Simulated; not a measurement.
`CC(C)C=O` → `CCC=O` + `[CH2]` (triplet)  (formal loss of a carbene)

Program: an electronic-structure code. Geometries: PBE0-D4/def2-TZVP. ΔE: electronic, gas phase. CBS: MP2 limit from def2 TZ/QZ plus the TZ coupled-cluster correction, frozen cores. This one scheme is used for every species. Triplets are unrestricted, without spin–orbit coupling. One conformer a species, not always the lowest.

```csv
species,CCSD/def2-SVP energy (Eh)
`CC(C)C=O`,-231.61259
`CCC=O`,-192.44616
`[CH2]` (triplet),-39.00580
```

Q: Work out ΔE.

A: ΔE = (-192.44616) + (-39.00580) − (-231.61259) = 0.16063 Eh = +4.37 eV. CCSD(T)/CBS gives +4.60 eV.

Largest T1 diagnostic among the species: 0.013.

In def2-TZVPP, CCSD(T) changes the Hartree–Fock value by +1.47 eV (the triples alone add +0.12 eV) and MP2 changes it by +1.61 eV. At CCSD(T), def2-SVP lies −0.13 eV from the extrapolated value and def2-TZVPP −0.11 eV.

Wall times of runs on species here: PBE0-D4/def2-TZVP vibrational analysis (3 runs), 1.9 s to 2.2 min each. They ran on 2 to 4 threads of various AMD EPYC, Arm Neoverse and Intel Xeon processors. Shared hosts; development build.
